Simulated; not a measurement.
A nudged elastic band was laid between two geometries of CH5OSi (8 atoms, charge 0, multiplicity 2).

These are results of UKS PBE-D4/def2-SVP, not measurements.

| Quantity | Value |
| --- | --- |
| movable images | 7 |
| climbing image | yes |
| spring | 5.0 eV/Å² |
| optimiser | quadratic models (default) |
| start path | IDPP |
| force threshold | 0.05 eV/Å |
| iteration limit | 60 |
| end points | relaxed |

Image 0:

```xyz
8
Properties=species:S:1:pos:R:3
C -0.692 0.909 -0.103
Si 0.680 -0.333 -0.461
O 0.193 -1.784 0.266
H -1.648 0.599 -0.569
H -0.418 1.909 -0.496
H -0.851 0.993 0.993
H 1.994 0.160 0.133
H 0.835 -2.511 0.180
```

Image 8:

```xyz
8
Properties=species:S:1:pos:R:3
C -0.667 0.901 0.236
Si 0.870 -0.149 -0.060
O 0.388 -1.395 -1.102
H -1.483 0.270 0.649
H -1.028 1.363 -0.704
H -0.446 1.710 0.962
H 1.373 -0.713 1.263
H 1.085 -2.045 -1.299
```

Q: Which bonds break or form, and what moves?

A: No bond is made or broken. The dihedral H5–C1–Si2–O3 goes from 177 to -63°. The two ends are copies of one structure, up to a mirror image or an exchange of like atoms.

Q: What energy profile does the band end with?

A: It converged. The highest image is number 4 of 0 to 8, 3.9 kJ/mol above the ends, which have the same energy within 2 meV. A vibrational analysis at the climbing image gives one clearly imaginary mode, 132i cm⁻¹: a first-order saddle point.

```tsv
image	path coordinate (Å)	energy (kJ/mol)	dihedral H5–C1–Si2–O3 (°)
0	0.00	0.0	177
1	0.37	0.5	-168
2	0.75	1.9	-153
3	1.12	3.3	-138
4	1.49	3.9	-123
5	1.87	3.4	-108
6	2.24	2.0	-93
7	2.61	0.6	-78
8	2.98	0.0	-63
```

Q: What is the geometry of the highest image?

A: 
```xyz
8
Properties=species:S:1:pos:R:3
C -0.661 0.938 0.106
Si 0.833 -0.161 -0.273
O 0.195 -1.698 -0.594
H -1.582 0.334 -0.026
H -0.724 1.816 -0.567
H -0.618 1.307 1.151
H 1.779 -0.216 0.920
H 0.869 -2.377 -0.773
```

Q: What are the harmonic wavenumbers there?

A: 132i, 246, 288, 577, 665, 688, 751, 807, 822, 870, 1195, 1371, 1383, 2036, 2976, 3079, 3084, 3754 cm⁻¹.

Run time: 71 s on 1 thread of Arm Neoverse V2 (shared host), peak memory 0.13 GiB.
